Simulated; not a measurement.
Cost and result for the atomization energy of C3H4F2, SMILES `C/C(F)=C/F` (9 atoms, 8 bonds).

```xyz
9

C     0.757    0.424    0.776
C     0.106   -0.378   -0.281
F     0.863   -1.370   -0.767
C    -1.115   -0.191   -0.757
F    -1.631   -0.961   -1.715
H     1.028   -0.210    1.625
H     1.674    0.885    0.397
H     0.090    1.211    1.127
H    -1.773    0.591   -0.406
```

Total charge 0; spin multiplicity 1. All single points use the PBE0-D4/def2-TZVP geometry. Program: an electronic-structure code. All runs use 2 threads of a server CPU on a shared host. Times are those of one run each, without the atoms' runs, and a repeat can differ threefold. Electronic energies, without spin–orbit coupling; frozen cores. CCSD(T)/CBS adds CCSD(T) − MP2 in def2-TZVPP to the MP2 limit, and its time is that of the two runs behind it. T1 = 0.012. B3LYP takes the VWN-RPA correlation (the form of Gaussian; ORCA's B3LYP/G).

CCSD(T)/CBS is a level of theory with its own doubt, some kJ/mol a heavy atom from the limit and from the frozen cores, so smaller differences don't rank the functionals.

| level | functions | wall time | atomization (kJ/mol) | difference from CCSD(T)/CBS | per bond |
| --- | --- | --- | --- | --- | --- |
| PBE-D4/def2-TZVPP (with forces) | 211 | 1.9 s | 3804.5 | 142.4 | 17.8 |
| PBE0-D4/def2-TZVPP | 211 | 2.3 s | 3702.4 | 40.3 | 5.0 |
| r2SCAN-D4/def2-TZVPP (with forces) | 211 | 3.1 s | 3689.8 | 27.7 | 3.5 |
| B3LYP-D4/def2-TZVPP (with forces) | 211 | 3.3 s | 3669.3 | 7.2 | 0.9 |
| B2PLYP/def2-TZVPP | 211 | 4.4 s | 3636.8 | -25.3 | -3.2 |
| ωB97X-V/def2-TZVPP | 211 | 5.5 s | 3672.4 | 10.3 | 1.3 |
| ωB97M-V/def2-TZVPP (with forces) | 211 | 7.5 s | 3680.1 | 18.0 | 2.3 |
| MP2/def2-QZVPP | 405 | 25 s | 3718.5 | 56.4 | 7.0 |
| CCSD(T)/def2-TZVPP | 211 | 110 s | 3571.2 | -90.9 | -11.4 |
| CCSD(T)/CBS(def2) | – | 2.3 min | 3662.1 | 0.0 | 0.0 |

From PBE to PBE0 (25 % exact exchange), in def2-TZVPP and without D4, the atomization energy moves by −99.9 kJ/mol: exact exchange takes away binding that semilocal exchange gives to molecules. In def2-TZVPP, CCSD(T) changes the Hartree–Fock value by +928.2 kJ/mol (the triples alone add +63.2 kJ/mol) and MP2 changes it by +1021.6 kJ/mol; breaking electron pairs costs correlation energy, which Hartree–Fock lacks. The D4 term adds +20.5 kJ/mol with B3LYP and +10.6 kJ/mol with PBE0; it sums over pairs of atoms, weighted by their polarisabilities, and B3LYP, whose exchange is more repulsive, gets the larger term.
